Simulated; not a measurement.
A nudged elastic band was laid between two geometries of FH3Si + H2O (8 atoms, charge 0, multiplicity 1).

Level of theory: RKS PBE0-D4/cc-pVDZ.

* movable images: 9
* climbing image: yes
* spring: 5.0 eV/Å²
* optimiser: quadratic models (default)
* start path: through a guess of the saddle point
* force threshold: 0.03 eV/Å
* iteration limit: 60
* end points: relaxed

Initial state:

```xyz
8
Properties=species:S:1:pos:R:3
Si 0.335 -0.083 -0.090
H 0.455 -0.762 1.233
H 1.697 0.330 -0.554
F -0.493 1.350 0.095
H -0.327 -0.918 -1.129
O -2.386 -0.451 0.804
H -2.309 -0.465 1.766
H -2.298 0.492 0.597
```

Final state:

```xyz
8
Properties=species:S:1:pos:R:3
Si -0.250 0.125 -0.840
H -0.876 -0.436 3.627
H 1.158 -0.103 -0.427
F -0.481 1.741 -1.039
H -0.629 -0.501 -2.141
O -1.191 -0.447 0.417
H -2.143 -0.448 0.260
H -0.914 -0.438 2.864
```

(1) Which bonds break or form, and what moves?

(2) Give the energies along the band, and the barrier.

(3) What is the geometry of the highest image?

Results:

(1) Bonds broken: Si1–H2, O6–H8. Bonds formed: Si1–O6, H2–H8. FH3Si + H2O becomes FH3OSi + H2.

(2) It converged. The highest image is number 6 of 0 to 10, 31.6 kcal/mol above the first end and 42.9 kcal/mol above the last; the last end lies 11.3 kcal/mol below the first. The profile has 2 maxima (images 1, 6) with wells between them (image 2): this band takes more than one step, which may be the mechanism or a detour left from its start path. Neighbouring images differ by up to 1.8 eV, so the band resolves the path poorly. A vibrational analysis at the climbing image gives one clearly imaginary mode, 1216i cm⁻¹: a first-order saddle point. The orbitals stay closed-shell, which can raise the energy where a bond breaks towards radicals; this wasn't checked here.

```
image  path coordinate (Å)  energy (kcal/mol)  Si1–H2 (Å)  O6–H8 (Å)  Si1–O6 (Å)
    0                 0.00                0.0        1.49       0.97        2.89
    1                 1.65                2.8        1.49       0.97        2.77
    2                 3.29                0.1        1.49       0.97        2.88
    3                 4.94                1.3        1.49       0.96        3.21
    4                 6.58                2.4        1.49       0.96        3.52
    5                 8.23                4.6        1.50       0.97        2.82
    6                 9.88               31.6        1.76       1.13        1.88
    7                11.28               -9.5        2.87       2.28        1.67
    8                12.68              -11.1        4.03       2.52        1.67
    9                14.08              -11.3        4.53       2.46        1.67
   10                15.48              -11.3        4.54       2.46        1.67
```

(3) 
```xyz
8
Properties=species:S:1:pos:R:3:forces:R:3
Si -0.175 0.081 -0.066 0.00 0.00 0.00
H 0.018 -1.087 1.232 0.00 0.00 0.00
H 1.035 0.812 0.396 0.00 0.00 0.00
F -0.884 1.219 -1.068 0.00 0.00 0.00
H -0.097 -1.062 -1.020 0.00 0.00 0.00
O -1.652 0.176 1.097 0.00 0.01 0.00
H -2.534 0.062 0.706 0.00 0.00 0.00
H -1.036 -0.710 1.445 0.00 0.00 0.00
```

Time of the run: 12 min on 1 thread of Arm Neoverse V1, with other jobs on the host, peak memory 0.14 GiB.
